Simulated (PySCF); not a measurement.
# Changing the system itself: SF⁺ (triplet)

How does SF⁺ (triplet) answer to another spin, charge, distance or environment?

Program: PySCF 2.14.0. Level of theory: each script names its method and basis. These are calculated values, not measurements.

7 further runs of the same task are left out: 7 that didn't finish.

### Step 1. The system as given

SF⁺ (triplet): 2 atoms, charge 1, spin multiplicity 3.

Bond lengths: S1–F2 1.700 Å.

### Step 2. Base script

File input.py:

```python
from pyscf import gto, scf, mp

mol = gto.M(
    atom='S 0 0 0; F 0 0 1.7',
    basis='crenbl',
    ecp={'S': 'crenbl', 'F': 'crenbl'},
    charge=1,
    spin=2,
    symmetry=True,
    verbose=3,
)
mf = scf.UHF(mol)
mf.kernel()
mp.MP2(mf).kernel()
mf.dip_moment()
print('orbital energies (hartree):', [e[max(0, n-3):n+3].round(4) for e, n in zip(mf.mo_energy, mol.nelec)])
```

On the command line:

```console
$ OMP_NUM_THREADS=1 python input.py
```

Its log is not repeated here.

It gives: E(SCF) = -33.399653 Eh, E(MP2) − E(SCF) = -0.17792 Eh, ⟨S²⟩ = 2.105.

The bond length is a typed value, not an optimised one. The dipole of an ion depends on the origin. The triplet is typed in the script; nothing here shows that it is the ground state.

### Step 3. PCM, ε = 32.6

Variant 1 changes solvent: none (gas phase) → PCM, ε = 32.6; step after the SCF: mp2 → analyze.

input.py, as its differences from that of step 2:

```diff
@@ -1,2 +1,2 @@
-from pyscf import gto, scf, mp
+from pyscf import gto, scf, solvent
 
@@ -12,4 +12,6 @@
 mf = scf.UHF(mol)
+mf = solvent.PCM(mf)
+mf.with_solvent.eps = 32.6
 mf.kernel()
-mp.MP2(mf).kernel()
+mf.mulliken_pop()
 mf.dip_moment()
```

On the command line:

```console
$ OMP_NUM_THREADS=1 python input.py
```

What it wrote:

```text
WARN: PCM is an experimental feature. It is still in testing.
Features and APIs may be changed in the future.

converged SCF energy = -33.5240354565998  <S^2> = 2.0472289  2S+1 = 3.0313224
 ** Mulliken pop       alpha | beta **
pop of  0 S 3s       -0.00005 | -0.00007
pop of  0 S 4s       -0.13156 | -0.12367
pop of  0 S 5s        0.76655 | 0.72215
pop of  0 S 6s        0.36719 | 0.35631
pop of  0 S 3px      -0.00043 | -0.00001
pop of  0 S 3py      -0.00043 | -0.00001
pop of  0 S 3pz      -0.00016 | -0.00008
pop of  0 S 4px      -0.00653 | -0.00012
pop of  0 S 4py      -0.00653 | -0.00012
pop of  0 S 4pz      -0.00320 | -0.00170
pop of  0 S 5px       0.63374 | 0.01302
pop of  0 S 5py       0.63374 | 0.01302
pop of  0 S 5pz       0.29937 | 0.16712
pop of  0 S 6px       0.37572 | 0.01688
pop of  0 S 6py       0.37572 | 0.01688
pop of  0 S 6pz       0.07107 | 0.03799
pop of  1 F 2s       -0.02987 | -0.02958
pop of  1 F 3s        0.50374 | 0.49800
pop of  1 F 4s        0.27816 | 0.28352
pop of  1 F 5s        0.25464 | 0.25712
pop of  1 F 2px       0.02007 | 0.01856
pop of  1 F 2py       0.02007 | 0.01856
pop of  1 F 2pz       0.00959 | 0.01443
pop of  1 F 3px       0.20339 | 0.18859
pop of  1 F 3py       0.20339 | 0.18859
pop of  1 F 3pz       0.09883 | 0.14691
pop of  1 F 4px       0.47647 | 0.44999
pop of  1 F 4py       0.47647 | 0.44999
pop of  1 F 4pz       0.27126 | 0.37998
pop of  1 F 5px       0.29757 | 0.31307
pop of  1 F 5py       0.29757 | 0.31307
pop of  1 F 5pz       0.24445 | 0.29155
In total             7.00000 | 5.00000
 ** Mulliken atomic charges   ( Nelec_alpha | Nelec_beta ) **
charge of  0S =      1.40818  (     3.37420      1.21762 )
charge of  1F =     -0.40818  (     3.62580      3.78238 )

WARN: System has nonzero charge 1; the dipole moment is origin-dependent.
Location of origin: [0. 0. 0.]

Dipole moment(X, Y, Z, Debye):  0.00000,  0.00000, -1.65977
orbital energies (hartree): [array([-0.7182, -0.6293, -0.6293, -0.0387,  0.4318,  0.5642]), array([-0.7597, -0.7597, -0.7246, -0.1043, -0.1043,  0.0022])]
```

Run time: 1.2 s. Hardware: 1 thread of Arm Neoverse V2, shared host.

Outcome: E(SCF) = -33.524035 Eh (-3.3846 eV from the base), ⟨S²⟩ = 2.047.

### Step 4. Charge +0 (quartet)

Variant 2 changes charge: 1 → 0; spin (2S): 2 → 3.

input.py, as its differences from that of step 2:

```diff
@@ -6,4 +6,4 @@
     ecp={'S': 'crenbl', 'F': 'crenbl'},
-    charge=1,
-    spin=2,
+    charge=0,
+    spin=3,
     symmetry=True,
```

On the command line:

```console
$ OMP_NUM_THREADS=1 python input.py
```

What it wrote:

```text
converged SCF energy = -33.7026748643712  <S^2> = 3.7602706  2S+1 = 4.005132
E(UMP2) = -33.8730108915657  E_corr = -0.170336027194493
E(SCS-UMP2) = -33.8641311078954  E_corr = -0.161456243524213
Dipole moment(X, Y, Z, Debye):  0.00000,  0.00000, -2.66879
orbital energies (hartree): [array([-0.5136, -0.5136, -0.339 ,  0.496 ,  0.6154,  0.6336]), array([-0.5692, -0.5692, -0.5264, -0.0028, -0.0028,  0.1627])]
```

Run time: 0.69 s. Hardware: 1 thread of Arm Neoverse V2, shared host.

Result: E(SCF) = -33.702675 Eh (-8.2456 eV from the base), E(MP2) − E(SCF) = -0.17034 Eh, ⟨S²⟩ = 3.760, μ = 2.67 D (of the SCF density).

### Step 5. Electric field 0.005 a.u.

Variant 3 changes electric field: none → 0.005 a.u.; point-group symmetry: on → off.

input.py, as its differences from that of step 2:

```diff
@@ -8,3 +8,2 @@
     spin=2,
-    symmetry=True,
     verbose=3,
@@ -12,2 +11,7 @@
 mf = scf.UHF(mol)
+field = 0.005  # electric field along z, atomic units
+h = mf.get_hcore() + field*mol.intor('int1e_r')[2]
+mf.get_hcore = lambda *args: h
+e_nuc = mol.energy_nuc() - field*mol.atom_charges() @ mol.atom_coords()[:, 2]
+mf.energy_nuc = lambda *args: e_nuc
 mf.kernel()
```

On the command line:

```console
$ OMP_NUM_THREADS=1 python input.py
```

What it wrote:

```text
converged SCF energy = -33.3983538490352  <S^2> = 2.1272791  2S+1 = 3.0836855
E(UMP2) = -33.5741612834906  E_corr = -0.175807434455435
E(SCS-UMP2) = -33.5706221464333  E_corr = -0.172268297398135

WARN: System has nonzero charge 1; the dipole moment is origin-dependent.
Location of origin: [0. 0. 0.]

Dipole moment(X, Y, Z, Debye):  0.00000, -0.00000, -0.50744
orbital energies (hartree): [array([-0.9111, -0.8514, -0.8514, -0.2386,  0.2033,  0.3314]), array([-0.9758, -0.9758, -0.9504, -0.3296, -0.3296, -0.2195])]
```

Run time: 0.71 s. Hardware: 1 thread of Arm Neoverse V2, shared host.

Outcome: E(SCF) = -33.398354 Eh, E(MP2) − E(SCF) = -0.17581 Eh, ⟨S²⟩ = 2.127.

### Step 6. PCM, ε = 20.5

Variant 4 changes solvent: none (gas phase) → PCM, ε = 20.5; step after the SCF: mp2 → analyze.

input.py, as its differences from that of step 2:

```diff
@@ -1,2 +1,2 @@
-from pyscf import gto, scf, mp
+from pyscf import gto, scf, solvent
 
@@ -12,4 +12,6 @@
 mf = scf.UHF(mol)
+mf = solvent.PCM(mf)
+mf.with_solvent.eps = 20.5
 mf.kernel()
-mp.MP2(mf).kernel()
+mf.mulliken_pop()
 mf.dip_moment()
```

On the command line:

```console
$ OMP_NUM_THREADS=1 python input.py
```

What it wrote:

```text
WARN: PCM is an experimental feature. It is still in testing.
Features and APIs may be changed in the future.

converged SCF energy = -33.5216664027406  <S^2> = 2.0481297  2S+1 = 3.0319167
 ** Mulliken pop       alpha | beta **
pop of  0 S 3s       -0.00005 | -0.00007
pop of  0 S 4s       -0.13153 | -0.12363
pop of  0 S 5s        0.76637 | 0.72190
pop of  0 S 6s        0.36718 | 0.35658
pop of  0 S 3px      -0.00043 | -0.00001
pop of  0 S 3py      -0.00043 | -0.00001
pop of  0 S 3pz      -0.00016 | -0.00008
pop of  0 S 4px      -0.00653 | -0.00012
pop of  0 S 4py      -0.00653 | -0.00012
pop of  0 S 4pz      -0.00322 | -0.00170
pop of  0 S 5px       0.63358 | 0.01303
pop of  0 S 5py       0.63358 | 0.01303
pop of  0 S 5pz       0.30076 | 0.16700
pop of  0 S 6px       0.37589 | 0.01691
pop of  0 S 6py       0.37589 | 0.01691
pop of  0 S 6pz       0.07186 | 0.03800
pop of  1 F 2s       -0.02988 | -0.02959
pop of  1 F 3s        0.50387 | 0.49814
pop of  1 F 4s        0.27819 | 0.28359
pop of  1 F 5s        0.25462 | 0.25692
pop of  1 F 2px       0.02008 | 0.01857
pop of  1 F 2py       0.02008 | 0.01857
pop of  1 F 2pz       0.00955 | 0.01444
pop of  1 F 3px       0.20344 | 0.18864
pop of  1 F 3py       0.20344 | 0.18864
pop of  1 F 3pz       0.09841 | 0.14701
pop of  1 F 4px       0.47656 | 0.45010
pop of  1 F 4py       0.47656 | 0.45010
pop of  1 F 4pz       0.27030 | 0.38021
pop of  1 F 5px       0.29743 | 0.31288
pop of  1 F 5py       0.29743 | 0.31288
pop of  1 F 5pz       0.24373 | 0.29127
In total             7.00000 | 5.00000
 ** Mulliken atomic charges   ( Nelec_alpha | Nelec_beta ) **
charge of  0S =      1.40614  (     3.37622      1.21764 )
charge of  1F =     -0.40614  (     3.62378      3.78236 )

WARN: System has nonzero charge 1; the dipole moment is origin-dependent.
Location of origin: [0. 0. 0.]

Dipole moment(X, Y, Z, Debye):  0.00000,  0.00000, -1.64125
orbital energies (hartree): [array([-0.7219, -0.6335, -0.6335, -0.0427,  0.4275,  0.5598]), array([-0.7638, -0.7638, -0.7288, -0.1086, -0.1086, -0.002 ])]
```

Wall time 1.2 s (1 thread of Arm Neoverse V2, shared host).

This run: E(SCF) = -33.521666 Eh (-3.3201 eV from the base), ⟨S²⟩ = 2.048.

### Step 7. All runs together

```
                      run  E(SCF) (hartree)  from base (eV)  SCF dipole (D)              after the SCF
                     base        -33.399653               0             n/a  MP2 correlation -4.841 eV
            PCM, ε = 32.6        -33.524035         -3.3846             n/a                        n/a
      charge +0 (quartet)        -33.702675         -8.2456            2.67  MP2 correlation -4.635 eV
electric field 0.005 a.u.        -33.398354  not comparable             n/a  MP2 correlation -4.784 eV
            PCM, ε = 20.5        -33.521666         -3.3201             n/a                        n/a
```

In words: A continuum solvent with ε = 32.6 lowers the energy by 3.385 eV, a large gain because the system is charged. At the SCF level, adding an electron (to the quartet) releases 8.25 eV at fixed geometry. A continuum solvent with ε = 20.5 lowers the energy by 3.320 eV, a large gain because the system is charged.
